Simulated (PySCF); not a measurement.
Molecule: `COC`, C2H6O.

Molfile (atoms numbered from 1):
```
C2H6O
     RDKit          3D

  9  8  0  0  0  0  0  0  0  0999 V2000
   -0.2123   -0.3637    1.1301 C   0  0  0  0  0  0  0  0  0  0  0  0
    0.7971   -0.0454    0.2282 O   0  0  0  0  0  0  0  0  0  0  0  0
    0.3142    0.3581   -1.0123 C   0  0  0  0  0  0  0  0  0  0  0  0
   -0.8476   -1.1993    0.7705 H   0  0  0  0  0  0  0  0  0  0  0  0
   -0.8786    0.4994    1.3349 H   0  0  0  0  0  0  0  0  0  0  0  0
    0.2586   -0.6694    2.0752 H   0  0  0  0  0  0  0  0  0  0  0  0
   -0.2884   -0.4328   -1.5045 H   0  0  0  0  0  0  0  0  0  0  0  0
    1.1760    0.5873   -1.6551 H   0  0  0  0  0  0  0  0  0  0  0  0
   -0.3195    1.2658   -0.9399 H   0  0  0  0  0  0  0  0  0  0  0  0
  1  2  1  0
  2  3  1  0
  1  4  1  0
  1  5  1  0
  1  6  1  0
  3  7  1  0
  3  8  1  0
  3  9  1  0
M  END
```

Geometry PBE0-D3(BJ)/def2-SVP throughout; GIAO in PySCF 2.14.0 with density-fitted response routines, gas phase, one conformer, non-relativistic; equivalent atoms averaged; basis pcSseg-2.

**Question.** How do the shifts δ (against TMS, H2O at the same level) depend on the functional? (ppm; last column core-seconds on shared hosts with different chips, so compare them loosely)

**Answer.** 
```csv
functional,kind,C1/C3,O2,H4/H5/H6/H7/H8/H9,core-s
HF,Hartree–Fock,56.2,-29.0,3.05,4.9
LDA,LDA,65.9,3.9,3.42,13
PBE,GGA,64.7,8.3,3.36,17
BLYP,GGA,65.3,12.8,3.41,17
BP86,GGA,64.7,5.7,3.36,16
OPBE,GGA,62.5,6.5,3.27,17
KT2,GGA,63.2,5.3,3.32,18
KT3,GGA,62.3,10.0,3.29,19
B97-D,GGA,63.7,7.5,3.36,17
B3LYP,global hybrid,63.3,1.4,3.30,17
PBE0,global hybrid,62.4,-4.7,3.23,11
mPW1PW91,global hybrid,62.3,-5.1,3.22,11
WP04,global hybrid,62.9,2.5,3.11,18
B97-2,global hybrid,62.0,-2.9,3.23,18
BHandHLYP,global hybrid,60.6,-11.6,3.19,17
CAM-B3LYP,range-separated hybrid,62.8,-5.0,3.31,22
wB97X-D,range-separated hybrid,62.3,-9.0,3.23,21
LC-wPBE,range-separated hybrid,62.0,-13.9,3.22,28
```

**Question.** Which nucleus moves most, in ppm?

**Answer.** O2 (ether oxygen): from -29.0 ppm with HF to 12.8 ppm with BLYP. The smallest spread is 0.37 ppm, at H4/H5/H6/H7/H8/H9. Proton shifts span only some 12 ppm, so a few tenths of a ppm matter as much there as several ppm in carbon.

Hardware used for the timed runs behind this: one thread of Arm Neoverse N1 (where recorded). Some machines were shared with other jobs.
